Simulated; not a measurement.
System: CaCO₃ (R-3c, No. 167). Method: r²SCAN (plane waves, PAW).

Excerpt of the program's output:

```
Relaxation: its limit of steps is 80 (relax.max_steps)
Crystal: 10 atoms, lattice volume = 127.490 Å³
Basis set: ecut = 560 eV, 3833 PW (Γ), exchange–correlation on 150×150×150 points (27 copies of the dense FFT grid, shifted against one another)
Bands: 42, of which v1, the nominal top of the filled ones, is band 32 counted from 1 (31 counted from 0)
Symmetry: 12 space group operations
Space group: R-3c (ITA 167), of the structure as read, at distance tolerance 5.0e-5 Å
k-points: 65 of 512
Functional: x = r2scan, c = r2scan; τ floored in thin density (d = 2e-4 eV/Å³)
SCF iter   1: F=—  HF=-7566.651187 eV  |F-HF|=—  |Δ(HF+E_count)|=         —  Δρ=9.90e-3  dr2=1.04e-1  dr2_τ=9.10e-1
SCF iter   2: F=—  HF=-7566.847254 eV  |F-HF|=—  |Δ(HF+E_count)|=   1.96e-1  Δρ=4.59e-3  dr2=1.09e-2  dr2_τ=3.49e-3
  ...
SCF 1 converged in 7 iterations: F = -7566.844330 eV  dr2 = 7.08e-9
Crystal: 10 atoms, lattice volume = 127.490 Å³
Basis set: ecut = 560 eV, 3821 PW (Γ), exchange–correlation on 150×150×150 points (27 copies of the dense FFT grid, shifted against one another)
Initial density: handed on by an earlier stage of this run
  ...
Crystal: 10 atoms, lattice volume = 127.490 Å³
SCF 4 converged in 4 iterations: F = -7566.886254 eV  dr2 = 8.83e-9
Crystal: 10 atoms, lattice volume = 127.490 Å³
Basis set: ecut = 560 eV, 3821 PW (Γ), exchange–correlation on 162×162×162 points (27 copies of the dense FFT grid, shifted against one another)
SCF iter   5: F=—  HF=-7566.886190 eV  |F-HF|=—  |Δ(HF+E_count)|=  2.96e-10  Δρ=1.88e-7  dr2=3.67e-11  dr2_τ=6.74e-12
SCF iter   6: F=-7566.886190 eV  HF=-7566.886190 eV  |F-HF|=9.09e-13  |Δ(HF+E_count)|=  4.55e-12  Δρ=6.90e-8  dr2=3.35e-12  dr2_τ=4.65e-13
SCF 5 converged in 6 iterations: F = -7566.886190 eV  dr2 = 3.35e-12
SCF converged after 6 iterations
Free energy (F): -7566.886190 eV
Internal energy: -7566.886190 eV  (E = F + TS)
E sigma→0 (E₀):  -7566.886190 eV
Fermi energy:    6.826658 eV
--- Forces (eV/Å), atoms counted from 1 ---
  atom   1  Ca     0.00000000     0.00000000     0.00000000
  atom   2  Ca     0.00000000     0.00000000     0.00000000
  atom   3  C      0.00000000    -0.00000000     0.00000000
  atom   4  C      0.00000000     0.00000000     0.00000000
  atom   5  O      0.00000000    -0.00021574     0.00000000
  atom   6  O      0.00004586     0.00010787    -0.00018112
  atom   7  O     -0.00004586     0.00010787     0.00018112
  atom   8  O     -0.00000000     0.00021574     0.00000000
  atom   9  O     -0.00004586    -0.00010787     0.00018112
  atom  10  O      0.00004586    -0.00010787    -0.00018112
--- Stress (GPa, compression-positive) ---
       -2.846115       0.000000      -0.001203
       -0.000000      -2.841362      -0.000000
       -0.001203       0.000000      -2.841667
  P = ⅓ Tr σ = -2.8430 GPa (-28.430 kbar)
```

Write an input file that produces this run.

One answer among several that fit: 
Input:
```yaml
crystal:
  lattice:
    - [5.9137577988, -2.5343677014, -0.0120649995]
    - [5.9137577988, 2.5343677014, -0.0120649995]
    - [4.8363246686, 0.0, 4.2433076972]
  atoms:
    - { symbol: Ca, position: [0.0, 0.0, 0.0] }
    - { symbol: Ca, position: [0.5, 0.5, 0.5] }
    - { symbol: C, position: [0.25, 0.25, 0.25] }
    - { symbol: C, position: [0.75, 0.75, 0.75] }
    - { symbol: O, position: [0.9929131073, 0.5070868927, 0.25] }
    - { symbol: O, position: [0.25, 0.9929131073, 0.5070868927] }
    - { symbol: O, position: [0.5070868927, 0.25, 0.9929131073] }
    - { symbol: O, position: [0.0070868927, 0.4929131073, 0.75] }
    - { symbol: O, position: [0.75, 0.0070868927, 0.4929131073] }
    - { symbol: O, position: [0.4929131073, 0.75, 0.0070868927] }
basis:
  ecutwfc: 560
  ecutrho_ratio: 4
  xc_grid: 3
kpoints:
  mp_grid: { grid: [8, 8, 8] }
hamiltonian:
  xc: r2scan
  dispersion: none
  pseudopotentials: { kind: paw }
scf:
  occupations: { method: fermi_dirac, width: 0.01 }
output:
  forces: true
  stress: true
  eigenvalues: true
relax:
  f_tol: 0.004
  escape_saddle: false
  max_steps: 80
  cell: { stress_tol: 0.02, fix: [volume] }
```

The cell is one volume of an energy–volume scan, off the minimum.

The PAW data were made under PBE.

Cost on a shared machine: roughly 3 core-minutes.

The program is a first-principles code.
